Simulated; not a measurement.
Volume per atom (Å³) in related cells

A. Fe (bcc, Im-3m), held non-magnetic (no spin polarization), not the ground state
B. Fe (bcc, Im-3m), parallel moments

Plane-wave PAW calculations with the program, its PAW set soft_1. Each column's cells are at rest at that level. The structures are the rest points that the relaxations reached, not proven lowest.

| cell | PBE | r2SCAN (own geometry) |
|---|---|---|
| A | 10.53 | 10.19 |
| B | 11.35 | 11.78 |

With PBE the value of B exceeds that of A by 0.82 Å³. With r2SCAN (own geometry) the value of B exceeds that of A by 1.59 Å³.
